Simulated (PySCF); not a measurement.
B3LYP has the VWN-RPA correlation part, as in Gaussian. Delta-SCF ions had no search for a lower state. Excitations are Tamm–Dancoff values on a coarser integration grid. The basis has no diffuse functions, so Rydberg states are missing or too high.

Species: C4H8, SMILES `C/C=C/C` (charge 0, multiplicity 1).

**Question.** What S1 excitation (TDA), S1–T1 gap (TDA), HOMO–LUMO gap, vertical ionisation energy (Delta-SCF), dipole moment, HOMO, brightest of the four lowest singlets (TDA) and LUMO does B3LYP-D3(BJ)/def2-TZVP // PBE0-D3(BJ)/def2-TZVP (PySCF) give?

**Answer.** 
```yaml
S1 excitation (TDA): 7.08 eV
S1–T1 gap (TDA): 2.63 eV
HOMO–LUMO gap: 7.19 eV
vertical ionisation energy (Delta-SCF): 9.10 eV
dipole_moment: 0.00 D
HOMO: -6.69 eV
brightest of the four lowest singlets (TDA): 7.68 eV
LUMO: 0.50 eV
```
